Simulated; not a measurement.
## Energy profile

The step: C₂H₃Cl₂F (FC(Cl)CCl) → C₂H₂Cl₂ (ClC=CCl) + HF; bonds formed: F1–H8; bonds broken: F1–C2, C5–H8 (atoms numbered as in the saddle structure below).

```tsv
atom	x (Å)	y (Å)	z (Å)
F1	1.0589	-1.2468	-0.7522
C2	0.3387	0.5112	-0.3689
Cl3	-0.3193	1.0210	-1.8237
H4	1.3458	0.8561	-0.1766
C5	-0.4215	-0.0507	0.6802
Cl6	-2.1467	-0.1634	0.5548
H7	-0.0689	0.1595	1.6842
H8	0.2131	-1.0870	0.2021
```

Electronic energies by CCSD(T) at an estimated basis limit (MP2 extrapolated from triple and quadruple zeta, plus CCSD(T) − MP2 in triple zeta), on PBE0-D4/def2-TZVP structures; C$_{2}$H$_{3}$Cl$_{2}$F, closed shell; no counterpoise correction. Program: an electronic-structure code. Basis: def2-TZVPP and def2-QZVPP. Cores are frozen in the correlated methods. Extrapolation: Hartree–Fock as exp(−7.88 √X), correlation as X^−2.97.

Problem. Give the profile in kcal/mol, counted from the start structure. (To be estimated.)

Solution. Computed:
```csv
point,kcal/mol
start structure,0.00
saddle,68.03
end structure,11.44
"separated: HF (F1, H8; singlet) + C$_{2}$H$_{2}$Cl$_{2}$ (linked as [Cl][CH][CH][Cl]; C2, Cl3, H4, C5, Cl6, H7; singlet)",13.70
```

No T1 diagnostic of these runs exceeds 0.019.

For scale, one of the runs: CCSD(T)/def2-TZVPP, 219 basis functions, launched by `dft run in.yaml --threads 4 --pin off --events-out ev --progress --plain --max-ram 9574MiB`. The run took 28 s on 4 CPU threads of an AMD EPYC 9R45 (shared host), with 3.4 GiB of host memory at its peak.
